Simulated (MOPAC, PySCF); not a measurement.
One ligand Y is varied and pulled off as a radical: Zn(CH3)1–Y. Isolated molecules, 0 K electronic values unless said otherwise. One relaxed conformer stands for each flexible species; it need not be the lowest. Multiplicities are imposed; where one is given, others were not computed. Strings in code marks are SMILES.

Quantity: electronic energy of homolysis of the metal–ligand bond (relaxed doublet parts, no counterpoise, zero-point or spin–orbit term), in kJ/mol. Semi-empirical values (MOPAC) are differences of heats of formation.

Level 1: B3LYP/6-311+G** (LANL2DZ on Zn) // PBE-D3(BJ)/def2-SVP (PySCF)
Level 2: AM1 // PBE-D3(BJ)/def2-SVP (MOPAC)
Level 3: PM6 // PBE-D3(BJ)/def2-SVP (MOPAC)
Level 4: PM7 // PBE-D3(BJ)/def2-SVP (MOPAC)

```csv
species,level 2,level 3,level 4
SH: [Zn(CH3)(SH)],244.1,275.1,342.9
CH3: [Zn(CH3)2],192.7,220.7,278.9
OCH3: [Zn(CH3)(OCH3)],82.9,319.3,326.4
NH2: [Zn(CH3)(NH2)],175.4,259.4,320.7
N(CH3)2: [Zn(CH3)(N(CH3)2)],89.8,195.2,252.5
```

Task: What does level 1 give for each?

Result: 
- SH: [Zn(CH3)(SH)]: 300.5
- CH3: [Zn(CH3)2]: 247.8
- OCH3: [Zn(CH3)(OCH3)]: 308.6
- NH2: [Zn(CH3)(NH2)]: 298.4
- N(CH3)2: [Zn(CH3)(N(CH3)2)]: 225.0
